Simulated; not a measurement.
`CCC(Cl)Cl` + difluoromethane → `FC(F)C(Cl)Cl` + ethane at 298.15 K and 1 bar (formal exchange of groups at a C–C bond).

Computed with an electronic-structure code on PBE0-D4/def2-TZVP structures; ΔE is electronic, products minus reactants. CCSD(T)/CBS is the MP2 limit (def2-TZVPP, def2-QZVPP) plus CCSD(T) − MP2 in def2-TZVPP, frozen cores. This one scheme is used for every species. Each species was taken in one conformer, which may not be the lowest.

```json
{"species": "`CCC(Cl)Cl`", "CCSD(T)/CBS energy (Eh)": "-1037.33197", "H − E (kJ/mol)": "244.8", "S (J/(mol·K))": "332.4"}
{"species": "`FCF`", "CCSD(T)/CBS energy (Eh)": "-238.82660", "H − E (kJ/mol)": "97.1", "S (J/(mol·K))": "246.5"}
{"species": "`FC(F)C(Cl)Cl`", "CCSD(T)/CBS energy (Eh)": "-1196.43636", "H − E (kJ/mol)": "130.7", "S (J/(mol·K))": "340.0"}
{"species": "`CC`", "CCSD(T)/CBS energy (Eh)": "-79.71954", "H − E (kJ/mol)": "207.7", "S (J/(mol·K))": "227.7"}
```

H − E and S are ideal-gas, rigid-rotor, harmonic terms from PBE0-D4/def2-TZVP, for one conformer and one mirror image of each species. 1 Eh = 2625.50 kJ/mol, R = 8.31446 J/(mol·K).

**Question.** By hand: ΔE, ΔH, ΔS and ΔG.

**Answer.** ΔE = (-1196.43636) + (-79.71954) − (-1037.33197) − (-238.82660) = 0.00267 Eh = 7.0 kJ/mol. Δ(H − E) = 130.7 + 207.7 − 244.8 − 97.1 = -3.5, so ΔH = 3.5 kJ/mol. ΔS = 340.0 + 227.7 − 332.4 − 246.5 = -11.2 J/(mol·K). ΔG = 3.5 − 298.15 × (-11.2)/1000 = 6.8 kJ/mol.

**Question.** By hand: the equilibrium constant, and the temperature at which ΔG would vanish if ΔH and ΔS stayed fixed.

**Answer.** log₁₀ K = −ΔG/(RT ln 10) = -1.2. ΔH and −TΔS have one sign here, so there is no such temperature. One of them is within its doubt of zero, so this could turn.

TΔS isn't small against ΔH here. A doubt of 5 kJ/mol in ΔE shifts log₁₀ K by 0.9 here. Other conformers and mirror images would add mixing entropy, several J/(mol·K) or more a flexible species. These are equilibria of isolated gas molecules and say nothing of rates. Largest T1 diagnostic: 0.011 (customary marks: 0.02 for closed shells, 0.045 for open ones).

Wall-clock times of runs on species here (5 to 11 atoms): PBE0-D4/def2-TZVPP single point (4 runs), 0.45 to 3.3 s each on 2 to 4 threads; PBE0-D4/def2-TZVP relaxation (4 runs), 2.4 to 27 s each on 2 to 4 threads; MP2/def2-QZVPP single point (2 runs), 18 to 24 s each on 4 threads; PBE0-D4/def2-TZVP vibrational analysis (4 runs), 7 s to 2.7 min each on 2 to 4 threads; CCSD(T)/def2-TZVPP single point (4 runs), 2.5 s to 2.9 min each on 2 to 4 threads; CCSD(T)/def2-QZVPP single point (2 runs), 17 s to 4.8 min each on 2 threads. The processor was Arm Neoverse V1 (where recorded). Some hosts were shared, so the times are rough. The program was a development build.
